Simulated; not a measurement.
## Counterpoise correction, worked out

The pair of HCN (SMILES C#N, atoms 1–3) and OCS (SMILES O=C=S, atoms 4–6), both closed shells, in one local arrangement (a lower one may exist), relaxed at PBE0-D4/def2-TZVP:

| atom | x (Å) | y (Å) | z (Å) |
| --- | --- | --- | --- |
| C1 | -0.0874 | -0.0134 | -2.2137 |
| N2 | -0.0121 | 0.0896 | -1.0756 |
| H3 | -0.1580 | -0.1094 | -3.2758 |
| O4 | -0.7447 | 0.9860 | 2.0621 |
| C5 | -0.0010 | 0.1133 | 2.1677 |
| S6 | 1.0032 | -1.0662 | 2.3352 |

Program: an electronic-structure code. Basis: def2-TZVPPD. Cores are frozen in the correlated methods.

CCSD(T) total energies in eV:

| system | geometry | basis functions | energy |
| --- | --- | --- | --- |
| pair | pair | all | -16441.18732 |
| HCN | as in the pair | all (partner as ghosts) | -2538.24989 |
| OCS | as in the pair | all (partner as ghosts) | -13902.88711 |
| HCN | as in the pair | its own | -2538.24282 |
| OCS | as in the pair | its own | -13902.87803 |
| HCN | free (PBE0-D4 minimum) | its own | -2538.24354 |
| OCS | free (PBE0-D4 minimum) | its own | -13902.87915 |

(1) Work out the interaction energy with and without the counterpoise correction, the superposition error, and the binding energy from the relaxed fragments.

The T1 diagnostic stays at or below 0.020.

Answers

(1) Without correction: -16441.18732 − (-2538.24282) − (-13902.87803) = -0.06647 eV.
With correction (each fragment in the whole basis): -16441.18732 − (-2538.24989) − (-13902.88711) = -0.05032 eV = -1.16 kcal/mol.
The superposition error is the difference, 0.01615 eV, 24 % of the uncorrected value: each fragment borrows its partner's functions.
Deformation from the free shapes: 0.00072 eV for HCN and 0.00112 eV for OCS.
Binding energy from relaxed fragments: -0.05032 + 0.00072 + 0.00112 = -0.04848 eV = -1.12 kcal/mol (electronic, without zero-point energy; negative means bound). For comparison, the corrected interaction energy by CCSD(T) at an estimated basis limit (MP2 extrapolated from triple and quadruple zeta, plus CCSD(T) − MP2 in triple zeta) is -0.056 eV; triple zeta with the correction binds less.

For scale, one of the runs: CCSD(T)/def2-TZVPPD, 219 basis functions, launched by `dft run in.yaml --threads 4 --pin off --events-out ev --progress --plain --max-ram 9574MiB`. Time: 50 s of wall clock on 4 CPU threads of an Intel Xeon Platinum 8259CL; the host was shared. Peak host memory: 3.4 GiB.
